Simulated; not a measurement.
Rock-salt LiBr, treated with r²SCAN0 (plane waves, PAW).

Run with plane-wave cutoff 600 eV, 8×8×8 k mesh, scalar-relativistic PAW data made under PBE.

Computed at the level's own relaxed cell.

Hill averages of the elastic tensor: K = 28.6 GPa, G = 19.2 GPa. Volume 20.323 Å³/atom, mean atomic mass 43.422 u.

Work out the density, the sound velocities of a polycrystal and the elastic Debye temperature at this level.

ρ = 1.66054 × 43.422/20.323 = 3.548 g/cm³. v_l = √[(K + 4G/3)/ρ] = 3.908 km/s and v_t = √(G/ρ) = 2.326 km/s. The mean follows from 3/v_m³ = 1/v_l³ + 2/v_t³: v_m = 2.575 km/s. Θ_D = (ħ/k_B) v_m (6π²/V)^(1/3) = 76.38 K Å s/km × 2.575 × 1.4283 Å⁻¹ = 281 K, counting all atoms of the cell.

The program is a code for electronic structure.
